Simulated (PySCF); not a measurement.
## Nonlinear optical response: `InChI=1S/C4H12N2/c1-2-4(6)3-5/h4H,2-3,5-6H2,1H3/t4-/m0/s1`

Molfile (atoms numbered from 1):
```
C4H12N2
     RDKit          3D

 18 17  0  0  0  0  0  0  0  0999 V2000
   -2.2747    0.1770    0.1911 C   0  0  0  0  0  0  0  0  0  0  0  0
   -0.9884   -0.4486   -0.3206 C   0  0  0  0  0  0  0  0  0  0  0  0
    0.2458   -0.1328    0.5327 C   0  0  2  0  0  0  0  0  0  0  0  0
    0.4963    1.2886    0.7354 N   0  0  0  0  0  0  0  0  0  0  0  0
    1.5062   -0.7613   -0.0630 C   0  0  0  0  0  0  0  0  0  0  0  0
    1.9027   -0.0557   -1.2695 N   0  0  0  0  0  0  0  0  0  0  0  0
   -2.2072    1.2763    0.2127 H   0  0  0  0  0  0  0  0  0  0  0  0
   -2.5087   -0.1600    1.2149 H   0  0  0  0  0  0  0  0  0  0  0  0
   -3.1328   -0.0831   -0.4468 H   0  0  0  0  0  0  0  0  0  0  0  0
   -0.7758   -0.1132   -1.3505 H   0  0  0  0  0  0  0  0  0  0  0  0
   -1.1073   -1.5449   -0.3746 H   0  0  0  0  0  0  0  0  0  0  0  0
    0.1003   -0.5805    1.5330 H   0  0  0  0  0  0  0  0  0  0  0  0
    0.4142    1.7708   -0.1601 H   0  0  0  0  0  0  0  0  0  0  0  0
   -0.2096    1.6979    1.3419 H   0  0  0  0  0  0  0  0  0  0  0  0
    2.2897   -0.7733    0.7214 H   0  0  0  0  0  0  0  0  0  0  0  0
    1.2924   -1.8116   -0.3213 H   0  0  0  0  0  0  0  0  0  0  0  0
    2.3572    0.8174   -1.0074 H   0  0  0  0  0  0  0  0  0  0  0  0
    2.5944   -0.5902   -1.7885 H   0  0  0  0  0  0  0  0  0  0  0  0
  1  2  1  0
  2  3  1  0
  3  4  1  0
  3  5  1  0
  5  6  1  0
  1  7  1  0
  1  8  1  0
  1  9  1  0
  2 10  1  0
  2 11  1  0
  3 12  1  1
  4 13  1  0
  4 14  1  0
  5 15  1  0
  5 16  1  0
  6 17  1  0
  6 18  1  0
M  END
```

The calculation used quadratic response CAM-B3LYP/def2-TZVPD first hyperpolarisability, Taylor convention, gas phase in PySCF. Geometry: PBE0-D3(BJ)/def2-SVP.

(1) Give β for the processes computed.

(2) Which lowest excitations, dipole and polarisabilities go with it?

Answers

(1) In au, Taylor convention; the vector part is βᵢ = ⅓ Σⱼ (βᵢⱼⱼ + βⱼᵢⱼ + βⱼⱼᵢ); β∥ is 3/5 of the vector part along the dipole, the dipole points from − to +:
| process | λ (nm) | β vector norm | β∥ | β HRS | depolarisation ratio |
| --- | --- | --- | --- | --- | --- |
| static β(0;0,0) | ∞ | 62.0 | -20.7 | 25.5 | 5.14 |
| second harmonic β(−2ω;ω,ω) | 1907 | 64.5 | -21.1 | 26.6 | 5.01 |
| Pockels β(−ω;ω,0) | 1907 | 62.8 | -20.8 | – | – |
| second harmonic β(−2ω;ω,ω) | 1064 | 70.5 | -22.2 | 29.3 | 4.72 |
| Pockels β(−ω;ω,0) | 1064 | 64.7 | -21.2 | – | – |

(2) S1 5.94 eV (f = 0.001); S2 6.27 eV (f = 0.046); S3 6.73 eV (f = 0.010); dipole 0.40 D; isotropic α 70.1 au static, 70.3 au at 1907 nm, 70.6 au at 1064 nm, 70.7 au at 953.5 nm, 72.2 au at 532 nm.

Run time: the PySCF run behind this (18 atoms in its input) needed 78 s of wall time on one thread of Arm Neoverse V1, with a peak memory of 1.3 GiB. The host was shared with other jobs.
